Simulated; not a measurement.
Zinc-blende HgS (metastable phase) was calculated with LC-ωPBE (PAW).

Settings: plane-wave cutoff 460 eV, 8×8×8 k mesh, Fermi–Dirac smearing 0.01 eV, scalar-relativistic PAW data made under PBE.

Response to compression and expansion:

```
V (Å³/atom)  P (GPa)  direct gap at Γ (eV)
-----------  -------  --------------------
23.296          5.07                 5.143
23.909          2.69                 5.093
24.522          0.61                 5.042
25.135         -1.20                 4.989
25.489         -2.13                 4.957
```

A straight line through the gaps at Γ against ln V gives a volume deformation potential dE_g(Γ)/d ln V of -2.1 eV: the gap at Γ widens under compression.

Spin–orbit coupling is not included.
